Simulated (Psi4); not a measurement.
**C2HCl2F (SMILES FC=C(Cl)Cl) at MP3/6-31G(d) (spherical functions)**

Aim: the vertical singlet–triplet gap of C2HCl2F at MP3/6-31G* (spherical functions), from 2 runs. 

The calculation is run with Psi4 1.11.

1 further run of the same task is left out (set aside as unsound or not needed).

## 1. The molecule

The species is C2HCl2F (6 atoms), meant as a singlet with charge 0. SMILES: `FC=C(Cl)Cl`. The coordinates come from a PBE0-D4/def2-TZVP relaxation.

Bond lengths: F1–C2 1.325 Å, C2–C3 1.326 Å, C3–Cl4 1.703 Å, C3–Cl5 1.711 Å, C2–H6 1.082 Å. Angles: F1–C2–C3 121.8°, C2–C3–Cl4 122.7°, C2–C3–Cl5 120.2°, Cl4–C3–Cl5 117.2°, F1–C2–H6 114.8°, C3–C2–H6 123.4°.

## 2. A single-point energy at MP3/6-31G(d) (spherical functions)

The input, c2hcl2f.xyz:

```xyz
6
C2HCl2F
F      0.369860    -1.453540     1.016570
C      0.335170    -0.183710     0.639080
C     -0.249490     0.193990    -0.489960
Cl    -1.002700    -0.907170    -1.549080
Cl    -0.269610     1.845290    -0.936840
H      0.816790     0.505150     1.320220
```

The input, run.py:

```python
import numpy as np
from ase.calculators.psi4 import Psi4
from ase.io import read

mol = read('c2hcl2f.xyz')
calc = Psi4(atoms=mol, method='mp3', basis='6-31G*', memory='2200MB', num_threads=1, charge=0, multiplicity=1, label='psi4-calc')
calc.psi4.set_options({'puream': True, 'e_convergence': 1e-09, 'd_convergence': 1e-08, 'scf_type': 'pk', 'num_frozen_docc': 13, 'mp_type': 'conv'})
mol.calc = calc

print(f'energy: {mol.get_potential_energy():.6f} eV')
```

On the command line:

```console
$ python run.py
```

psi4-calc.dat:

```text
[...]
  Running in c1 symmetry.
[...]
  Nuclear repulsion =  265.257491662507050
[...]
  Multiplicity = 1
[...]
  Nalpha       = 28
  Nbeta        = 28
[...]
    Number of basis functions: 80
[...]
   @RHF iter   1: -1094.60837200813125   -2.09848e-01   3.73370e-03 DIIS/ADIIS
[...]
   @RHF iter  12: -1094.66159245305744   -3.18323e-12   3.90941e-09 DIIS
[...]
    Orbital Energies [Eh]
    ---------------------
    Doubly Occupied:
       1A   -104.852231     2A   -104.848523     3A    -26.336380
       4A    -11.364672     5A    -11.361404     6A    -10.591527
       7A    -10.587649     8A     -8.060252     9A     -8.056552
      10A     -8.056412    11A     -8.056377    12A     -8.052601
      13A     -8.052539    14A     -1.656441    15A     -1.233025
      16A     -1.124779    17A     -1.028764    18A     -0.829044
      19A     -0.760337    20A     -0.717371    21A     -0.707765
      22A     -0.617545    23A     -0.592017    24A     -0.571771
      25A     -0.498231    26A     -0.484693    27A     -0.465353
      28A     -0.371149
[...]
  @RHF Final Energy: -1094.66159245305744
   => Energetics <=
    Nuclear Repulsion Energy =            265.2574916625070500
    One-Electron Energy =               -2039.9673629973808602
    Two-Electron Energy =                 680.0482788818163726
    Total Energy =                      -1094.6615924530574375
[...]
 Multipole Moments:
 ------------------------------------------------------------------------------------
     Multipole            Electronic (a.u.)      Nuclear  (a.u.)        Total (a.u.)
 ------------------------------------------------------------------------------------
 L = 1.  Multiply by 2.5417464519 to convert [e a0] to [Debye]
 Dipole X            :         -0.7271965            1.0074456            0.2802491
 Dipole Y            :         -0.7271822            1.0798372            0.3526551
 Dipole Z            :         -1.1063448            1.5147033            0.4083585
 Magnitude           :                                                    0.6079982
[...]
	SCS-MP2 Total Energy (a.u.)        : -1095.31528267063277
	SOS-MP2 Total Energy (a.u.)        : -1095.30366635633209
[...]
	SOS-PI-MP2 Total Energy (a.u.)     : -1095.35305665658393
[...]
	MP2 Total Energy (a.u.)            : -1095.33851529923504
[...]
	SCS-MP3 Total Energy (a.u.)        : -1095.32222509544226
[...]
	MP3 Total Energy (a.u.)            : -1095.36628499847257
[...]
```

On the terminal:

```text
energy: -29806.434819 eV
```

It took 4.8 s on 1 thread of Intel Xeon 6975P-C (Granite Rapids), shared host; peak memory 0.42 GiB.

## 3. The triplet

c2hcl2f.xyz is that of step 2.

The input, job.py:

```python
import psi4

psi4.set_memory(2200000000)
psi4.set_num_threads(1)
psi4.set_output_file('output.dat', False)

with open('c2hcl2f.xyz') as f:
    atoms = ''.join(f.readlines()[2:])
mol = psi4.geometry('0 3\n' + atoms + 'symmetry c1\nno_reorient\nno_com')

psi4.set_options({
    'basis': '6-31G*',
    'reference': 'uhf',
    'puream': True,
    'e_convergence': 1e-09,
    'd_convergence': 1e-08,
    'scf_type': 'pk',
    'num_frozen_docc': 13,
    'maxiter': 100,
    'mp_type': 'conv',
})

e = psi4.energy("mp3", molecule=mol)
print('E =', round(e, 9))
for k, v in sorted(psi4.core.scalar_variables().items()):
    print(f'{k:45s} {v:18.10f}')
```

On the command line:

```console
$ python job.py
```

output.dat:

```text
[...]
  Running in c1 symmetry.
[...]
  Nuclear repulsion =  265.257491662507050
[...]
  Multiplicity = 3
[...]
  Nalpha       = 29
  Nbeta        = 27
[...]
    Number of basis functions: 80
[...]
   @UHF iter   1: -1094.46892984333181   -7.04055e-02   3.42443e-03 DIIS/ADIIS
[...]
   @UHF iter  16: -1094.53813730133152    0.00000e+00   4.04721e-09 DIIS
[...]
   @S^2 Observed:                2.030141703E+00
[...]
    Orbital Energies [Eh]
    ---------------------
    Alpha Occupied:
       1A   -104.861077     2A   -104.854650     3A    -26.328672
       4A    -11.358755     5A    -11.329865     6A    -10.599314
       7A    -10.592941     8A     -8.066383     9A     -8.065884
      10A     -8.064320    11A     -8.060090    12A     -8.059627
      13A     -8.057903    14A     -1.651631    15A     -1.258318
      16A     -1.129808    17A     -1.059869    18A     -0.840259
      19A     -0.754850    20A     -0.753785    21A     -0.717913
      22A     -0.643869    23A     -0.620413    24A     -0.589671
      25A     -0.503921    26A     -0.501680    27A     -0.469245
      28A     -0.464700    29A     -0.263096
    Alpha Virtual:
[...]
  @UHF Final Energy: -1094.53813730133152
   => Energetics <=
    Nuclear Repulsion Energy =            265.2574916625070500
    One-Electron Energy =               -2039.8091341688539160
    Two-Electron Energy =                 680.0135052050153490
    Total Energy =                      -1094.5381373013315169
  UHF NO Occupations:
  HONO-2 :   27  A 1.9938053
  HONO-1 :   28  A 1.0000000
[...]
 Multipole Moments:
 ------------------------------------------------------------------------------------
     Multipole            Electronic (a.u.)      Nuclear  (a.u.)        Total (a.u.)
 ------------------------------------------------------------------------------------
 L = 1.  Multiply by 2.5417464519 to convert [e a0] to [Debye]
 Dipole X            :         32.2434071          -32.0680098            0.1753972
 Dipole Y            :         -6.0768976            6.4874487            0.4105511
 Dipole Z            :         58.5943504          -58.3860555            0.2082949
 Magnitude           :                                                    0.4926492
[...]
	SCS-MP2 Total Energy (a.u.)        : -1095.14830348921305
	SOS-MP2 Total Energy (a.u.)        : -1095.13605324575292
[...]
	SOS-PI-MP2 Total Energy (a.u.)     : -1095.18204677993936
[...]
	MP2 Total Energy (a.u.)            : -1095.17280397613285
[...]
	SCS-MP3 Total Energy (a.u.)        : -1095.15683094001156
[...]
	MP3 Total Energy (a.u.)            : -1095.20691377932667
[...]
```

Wall time 7.8 s (1 thread of Intel Xeon 6975P-C (Granite Rapids), shared host); peak memory 0.42 GiB.

## 4. Summary of results

At MP3/6-31G* (spherical functions), 13 core orbitals frozen:

| quantity | value |
| --- | --- |
| singlet: total energy | -1095.36628 Eh |
| singlet: HOMO energy (Hartree–Fock orbitals) | -10.10 eV |
| singlet: LUMO energy (Hartree–Fock orbitals) | 3.94 eV |
| singlet: HOMO–LUMO gap (Hartree–Fock orbitals) | 14.04 eV |
| singlet: correlation energy (13 core orbitals frozen) | -704.7 mEh |
| triplet: total energy | -1095.20691 Eh |
| triplet: HOMO energy (Hartree–Fock orbitals) (highest over α and β) | -7.16 eV |
| triplet: LUMO energy (Hartree–Fock orbitals) (lowest over α and β) | 0.59 eV |
| triplet: correlation energy (13 core orbitals frozen) | -668.8 mEh |
| triplet: ⟨S²⟩ of the reference determinant | 2.030 |
| vertical energy of the triplet above the singlet | 4.337 eV |

In words: At this shape the triplet lies 4.34 eV (100 kcal/mol) above the singlet.
